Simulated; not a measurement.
Input file:

```yaml
crystal:
  periodic: [false, false, false]
  atoms:
    - {symbol: O, position_ang: [-1.059047, 0.002370, 0.000000]}
    - {symbol: H, position_ang: [-1.308356, 0.928945, 0.000000]}
    - {symbol: H, position_ang: [-0.099518, 0.002370, 0.000000]}
    - {symbol: N, position_ang: [1.204953, 0.002370, 0.000000]}
    - {symbol: H, position_ang: [1.474035, -1.001857, 0.000000]}
basis:
  gaussian: {orbitals: def2-mTZVP}
magnetization: {spin_polarized: false, initial_magnetization: 2}
correlation: {method: ccsd, electrons: outside_noble_gas}
```

```sh
$ dft run in.yaml --threads 1 --pin off --events-out ev --progress --plain --max-ram 2393MiB
```

(1) Roughly how long does this take on 1 thread of Arm Neoverse V1, shared host, and how much host memory?

```
474 factors; integrals over basis functions are off by at most 1.2e-3 eV
mean field evaluation 1: about -3561.5247 eV, gradient 3.4e1 eV
mean field evaluation 2: about -3561.5490 eV, gradient 3.4e1 eV
mean field evaluation 4: about -3563.9833 eV, gradient 4.1e0 eV
mean field evaluation 8: about -3564.0507 eV, gradient 3.0e-1 eV
mean field evaluation 16: about -3563.9410 eV, gradient 4.1e0 eV
mean field evaluation 32: about -3560.4844 eV, gradient 6.8e-3 eV
mean field -3564.05128322 eV, -130.9764688578 hartree, gradient 6.0e-6 eV, S^2 2.000000; 0 other end points of the search recorded, 0 dependent functions left out
mean field evaluation 64: about -3564.2815 eV, gradient 8.8e-1 eV
2 core orbitals not correlated: weight in the atoms' cores, before any rotation towards them, 1.000 or more for the frozen orbitals, at most 0.000 for the correlated occupied ones
reference -3564.05128322 eV, -130.9764688578 hartree; 8, 6 occupied and 42, 44 virtual orbitals, 474 factors
second order -9.01850691 eV of doubles, -0.14111920 eV of singles
cycle   1  -9.49485451 eV  change   -3.3e-1 eV  update   7.1e-2
cycle   2  -9.74648679 eV  change   -2.5e-1 eV  update   2.3e-2
cycle   3  -9.81867364 eV  change   -7.2e-2 eV  update   1.7e-2
cycle   4  -9.82296598 eV  change   -4.3e-3 eV  update   7.9e-3
cycle   5  -9.82347315 eV  change   -5.1e-4 eV  update   5.2e-3
cycle   6  -9.82599586 eV  change   -2.5e-3 eV  update   2.3e-3
cycle   7  -9.82584343 eV  change    1.5e-4 eV  update   1.1e-3
cycle   8  -9.82604649 eV  change   -2.0e-4 eV  update   6.1e-4
cycle   9  -9.82610669 eV  change   -6.0e-5 eV  update   2.8e-4
cycle  10  -9.82596034 eV  change    1.5e-4 eV  update   1.5e-4
cycle  11  -9.82605635 eV  change   -9.6e-5 eV  update   7.9e-5
cycle  12  -9.82607287 eV  change   -1.7e-5 eV  update   3.4e-5
cycle  13  -9.82607829 eV  change   -5.4e-6 eV  update   1.8e-5
cycle  14  -9.82607812 eV  change    1.7e-7 eV  update   8.8e-6
Total energy: -3573.87736134 eV, -131.3375705682 hartree
```

## Answers

(1) 1.4 s wall and 0.14 GiB.
